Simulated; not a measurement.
PBE against FCI for H2N, multiplicity 2. Each level is taken at its own relaxed geometries (where no basis is named, cc-pVDZ; correlated levels with the program's default frozen cores; DFT functionals carry a dispersion term only where D3 is named).

The structure compared is the lowest at FCI among those that both levels reach and that pass the checks made (modes over 15 cm⁻¹, clear bonding, no singlet with degenerate open orbitals and, where defined, T1 under 0.022 for singlets or 0.03 for open shells and <S²> within 0.1 of the pure value). Its geometry at PBE:

```xyz
3

N     -0.0052     0.4450     0.0699
H     -0.8003    -0.2357    -0.0104
H      0.8054    -0.2093    -0.0595
```
Charge 0, spin multiplicity 2.

```tsv
quantity	HF	PBE	r2SCAN	MP2	CCSD(T)	FCI
mean N–H bond (Å)	1.019	1.050	1.039	1.034	1.041	[?]
highest mode (cm⁻¹)	3670	3287	3411	3520	3416	[?]
harmonic zero-point energy (kcal/mol)	12.74	11.43	11.84	12.16	11.86	[?]
```

Task: Estimate the withheld FCI values from the levels shown.

Result: 
- mean N–H bond (Å), FCI: 1.042
- highest mode (cm⁻¹), FCI: 3408
- harmonic zero-point energy (kcal/mol), FCI: 11.84

PBE − FCI: mean N–H bond (Å) +0.008; highest mode (cm⁻¹) -121; harmonic zero-point energy (kcal/mol) -0.41.

The ab initio and DFT runs are unrestricted. FCI started from a stationary point reached with frozen-core CCSD(T)/cc-pVDZ. Only some starts were tried; other isomers or loose complexes may lie lower. Modes are matched by rank, not by symmetry. 

Full CI is exact within this basis and frozen core, and small bases are far from the limit. Differences are taken before rounding.
Like structures have the same bonds, angles within 12° and torsions within 30°; open shells and d-metal species must also agree within 0.045 Å and 12 % in the top mode, and such a diatomic may not be both longer by over 0.015 Å and stiffer by over 3 % at one level, to screen out the grossest mismatches of electronic state.
FCI: Full CI is exact only within this basis and frozen core, and gives the lowest state of the symmetry of its starting determinant.
Bonds are judged by distance (1.2 times the sum of covalent radii, 1.32 for bridging hydrogen, 1.5 where pieces are held stiffly; atoms across a flat four-ring of two O, N, S or halogen bridges, and doubly bridged s-block atoms, are not joined).
